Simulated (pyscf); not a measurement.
Optimised with ωB97X-D3(BJ)/def2-SVP in PySCF.

SMILES: CC=CC=O
```xyz
11

C     -0.5370     0.1645     2.1340
C     -0.7838     0.1910     0.6580
C     -0.3119    -0.6938    -0.2307
C     -0.6216    -0.5657    -1.6711
O     -0.2292    -1.3234    -2.5247
H      0.0916    -0.6895     2.4255
H     -1.4905     0.1042     2.6847
H     -0.0410     1.0940     2.4598
H     -1.4084     1.0139     0.2809
H      0.3169    -1.5414     0.0640
H     -1.2689     0.3138    -1.9305
```

Question: How much does it cost (ΔH, 298 K, ωB97M-D3(BJ)/def2-TZVP) to split H₃C–CH=CH–CH=O at its C–C bond into CH₃• + •HC=CH–CH=O?

Answer: C–C to CH₃• + •HC=CH–CH=O: 104.8 kcal/mol. The 7 functionals that were run give +96.0 (r²SCAN) to +105.4 kcal/mol (ωB97X-D3(BJ)). The radicals are drawn with the spin at the cut bond; how far it spreads was not checked. •HC=CH–CH=O lies 24.4 kcal/mol over its isomer •H₂C–CH=C=O, and others may lie lower still (electronic energy, ωB97M-D3(BJ)).
